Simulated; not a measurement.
Reaction (hydrogenolysis of a C–F bond): `CSC(C)(F)F` + H₂ → `CSC(C)F` + H–F

Isolated molecules relaxed with PBE0-D4/def2-TZVP; ΔE leaves out vibrations. CCSD(T)/CBS adds triple-zeta CCSD(T) − MP2 to the extrapolated MP2 energy (def2 sets, frozen cores). This one scheme is used for every species. Functionals use def2-TZVPP. Each species was taken in one conformer, which may not be the lowest.

```json
{"level": "r2SCAN-D4", "ΔE (kcal/mol)": "-12.2"}
{"level": "ωB97M-V", "ΔE (kcal/mol)": "-13.7"}
{"level": "HF/def2-TZVPP", "ΔE (kcal/mol)": "-16.3"}
{"level": "SCS-MP2/def2-QZVPP", "ΔE (kcal/mol)": "-17.4"}
```

Problem. What does CCSD(T)/CBS give? (Best estimate.)

Solution. The calculation gave: -16.9 kcal/mol. The listed levels differ from it by 4.7, 3.2, 0.6, -0.5 kcal/mol.

Largest T1 diagnostic among the species: 0.011.

From PBE to PBE0 (25 % exact exchange), in def2-TZVPP and without D4, ΔE moves by −1.5 kcal/mol.

CCSD(T)/CBS has its own doubt, a few kJ/mol and more with outer-core shells, so smaller differences from it don't rank the levels.

Wall-clock times of runs on species here (2 to 12 atoms): B97M-V/def2-TZVPP single point (3 runs), 0.15 to 9 s each; CCSD(T)/def2-TZVPP single point (4 runs), 0.1 s to 4.6 min each. They ran on 2 to 4 threads of Arm Neoverse V2 or Intel Xeon at 2.8 GHz (where recorded). Some hosts were shared, and the program was a development build.
